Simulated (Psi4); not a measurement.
# BH2F (SMILES BF) at MN15/6-311+G(d,p)

Aim: the vertical singlet–triplet gap of BH2F at MN15/6-311+G**, from 2 runs. 

The results are computed with Psi4 1.11.

4 further runs of the same task are left out: 4 set aside as unsound or not needed. Runs told in other sessions of the task aren't counted.

### 1 The molecule

The species is BH2F (4 atoms), meant as a singlet with charge 0. SMILES: `BF`. Geometry: relaxed at PBE0-D4/def2-TZVP.

Bond lengths: B1–F2 1.317 Å, B1–H3 1.197 Å, B1–H4 1.198 Å. Angles: F2–B1–H3 117.8°, F2–B1–H4 117.8°, H3–B1–H4 124.4°.

### 2 The energy at MN15/6-311+G(d,p)

input.dat reads:

```
memory 1600 mb

molecule {
  B     -0.027300    -0.004000    -0.030800
  F      1.061200    -0.296700     0.649900
  H     -1.012500    -0.649100     0.186200
  H      0.034200     0.889600    -0.825600
  symmetry c1
}

set basis 6-311+G**
set puream true
set scf_type pk
set dft_radial_points 150
set dft_spherical_points 974

energy("mn15")
print_variables()
```

On the command line:

```console
$ psi4 input.dat output.dat -n 1
```

output.dat, shortened:

```text
[...]
  Running in c1 symmetry.
[...]
  Nuclear repulsion =   27.175758468175218
[...]
  Multiplicity = 1
[...]
  Nalpha       = 8
  Nbeta        = 8
[...]
    Number of basis functions: 56
[...]
   @RKS iter   1:  -125.79693325924245   -5.57944e-01   6.94556e-03 ADIIS/DIIS
[...]
   @RKS iter   7:  -125.84779909397454   -5.90538e-09   3.39867e-07 DIIS
[...]
    Orbital Energies [Eh]
    ---------------------
    Doubly Occupied:
       1A    -24.284040     2A     -6.759181     3A     -1.265042
       4A     -0.625283     5A     -0.543355     6A     -0.527617
       7A     -0.497659     8A     -0.372843
[...]
  @RKS Final Energy:  -125.84779909397454
   => Energetics <=
    Nuclear Repulsion Energy =             27.1757584681752178
    One-Electron Energy =                -227.2274217340259952
    Two-Electron Energy =                  82.9252944102537555
    DFT Exchange-Correlation Energy =      -8.7214302383775166
    Empirical Dispersion Energy =           0.0000000000000000
    VV10 Nonlocal Energy =                  0.0000000000000000
    Total Energy =                       -125.8477990939745439
[...]
 Multipole Moments:
 ------------------------------------------------------------------------------------
     Multipole            Electronic (a.u.)      Nuclear  (a.u.)        Total (a.u.)
 ------------------------------------------------------------------------------------
 L = 1.  Multiply by 2.5417464519 to convert [e a0] to [Debye]
 Dipole X            :          1.6244967           -1.8791707           -0.2546740
 Dipole Y            :         -0.4370108            0.5054210            0.0684102
 Dipole Z            :          1.0161197           -1.1752995           -0.1591799
 Magnitude           :                                                    0.3080211
[...]
```

Run time: 25 s. Hardware: 1 thread of Intel Xeon Platinum 8259CL at 2.50GHz (Skylake/Cascade Lake), shared host; peak memory 1.3 GiB.

### 3 The triplet

input.dat reads:

```
memory 1.6 GB

molecule mol {
  0 3
  B     -0.027300    -0.004000    -0.030800
  F      1.061200    -0.296700     0.649900
  H     -1.012500    -0.649100     0.186200
  H      0.034200     0.889600    -0.825600
  symmetry c1
}

set basis 6-311+G**
set reference uks
set puream true
set scf_type pk
set dft_radial_points 150
set dft_spherical_points 974
set maxiter 100

energy_value, wavefunction = energy('mn15', return_wfn=True)
```

On the command line:

```console
$ psi4 input.dat output.dat -n 1
```

output.dat, shortened:

```text
[...]
  Running in c1 symmetry.
[...]
  Nuclear repulsion =   27.175758468175218
[...]
  Multiplicity = 3
[...]
  Nalpha       = 9
  Nbeta        = 7
[...]
    Number of basis functions: 56
[...]
   @UKS iter   1:  -125.59067378479575   -3.51684e-01   6.15243e-03 ADIIS/DIIS
[...]
   @UKS iter   8:  -125.64058798022177   -1.81794e-08   4.86589e-07 DIIS
[...]
   @S^2 Observed:                2.002457439E+00
[...]
    Orbital Energies [Eh]
    ---------------------
    Alpha Occupied:
       1A    -24.315840     2A     -6.739682     3A     -1.288152
       4A     -0.653339     5A     -0.584653     6A     -0.554750
       7A     -0.548500     8A     -0.436935     9A     -0.174704
    Alpha Virtual:
      10A      0.043418    11A      0.060199    12A      0.070696
      13A      0.079954    14A      0.123693    15A      0.181865
      16A      0.195257    17A      0.298813    18A      0.307484
      19A      0.317850    20A      0.352667    21A      0.383532
      22A      0.406031    23A      0.461451    24A      0.503361
      25A      0.525957    26A      0.550017    27A      0.696239
[...]
  @UKS Final Energy:  -125.64058798022177
   => Energetics <=
    Nuclear Repulsion Energy =             27.1757584681752178
    One-Electron Energy =                -226.8068409045602607
    Two-Electron Energy =                  82.6704301584905892
    DFT Exchange-Correlation Energy =      -8.6799357023273078
    Empirical Dispersion Energy =           0.0000000000000000
    VV10 Nonlocal Energy =                  0.0000000000000000
    Total Energy =                       -125.6405879802217669
  UHF NO Occupations:
  HONO-2 :    7  A 1.9994448
  HONO-1 :    8  A 1.0000000
[...]
 Multipole Moments:
 ------------------------------------------------------------------------------------
     Multipole            Electronic (a.u.)      Nuclear  (a.u.)        Total (a.u.)
 ------------------------------------------------------------------------------------
 L = 1.  Multiply by 2.5417464519 to convert [e a0] to [Debye]
 Dipole X            :          1.6006828           -1.8791707           -0.2784878
 Dipole Y            :         -0.4304320            0.5054210            0.0749891
 Dipole Z            :          1.0010158           -1.1752995           -0.1742837
 Magnitude           :                                                    0.3369772
[...]
```

It took 40 s on 1 thread of Intel Xeon Platinum 8259CL at 2.50GHz (Skylake/Cascade Lake), shared host; peak memory 1.3 GiB.

### 4 What came out

At MN15/6-311+G**:

| quantity | value |
| --- | --- |
| singlet: total energy | -125.84780 Eh |
| singlet: dipole moment | 0.78 D |
| singlet: HOMO energy | -10.15 eV |
| singlet: LUMO energy | -0.75 eV |
| singlet: HOMO–LUMO gap | 9.40 eV |
| triplet: total energy | -125.64059 Eh |
| triplet: dipole moment | 0.86 D |
| triplet: HOMO energy (highest over α and β) | -4.75 eV |
| triplet: ⟨S²⟩ | 2.002 |
| vertical energy of the triplet above the singlet | 5.639 eV |

**Reading.** At this shape the triplet lies 5.64 eV (130 kcal/mol) above the singlet.
